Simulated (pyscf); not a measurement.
## Routes from HO–BH–Cl + H₂

Candidate steps break at most two bonds and form at most two. Row 3 goes past this: its saddle was found in a search for hydrogen exchange between H₂B–Cl and H₂O. Each was searched with GFN2-xTB (tblite) first. Optimised with ωB97X-D3(BJ)/def2-SVP in PySCF. Energies: ωB97M-D3(BJ)/def2-TZVP, eV, from the separated reactants, singlet surface; ΔG‡ with ideal gas, 1 atm, RRHO with modes under 100 cm⁻¹ raised to 100, one conformer, R ln 2 for chiral ones without a mode under 150 cm⁻¹.

| products | type | ΔE‡ | ΔE | ΔG‡ 298 K | ΔG‡ 900 K | ν‡ (cm⁻¹) |
|---|---|---|---|---|---|---|
| H₂B–OH + HCl | four-centre exchange | 1.76 | +0.84 | 2.16 | 2.91 | 986i |
| H₂B–Cl + H₂O | four-centre exchange (B–O, H–H broken, B–H, H–O formed) | 1.92 | +1.38 | 2.35 | 3.14 | 1452i |
| H₂B–Cl + H₂O | multi-bond step (B–O, H–H, H–O broken, B–H, H–O, H–O formed) | 5.07 | +1.38 | 5.30 | 6.02 | 1763i |

Row 2: On the product side the descent ends in an adduct with a B–O contact, 0.63 eV under the separated species and 1.19 eV under the saddle at ωB97X-D3(BJ)/def2-TZVP. Row 3: On the product side the descent ends in an adduct with a B–O contact, 0.63 eV under the separated species and 4.43 eV under the saddle at ωB97X-D3(BJ)/def2-TZVP. 

Plain bond fissions and candidates not yet searched are not listed, and one of them may be faster. Each barrier is that of the saddle found; lower ones may exist.
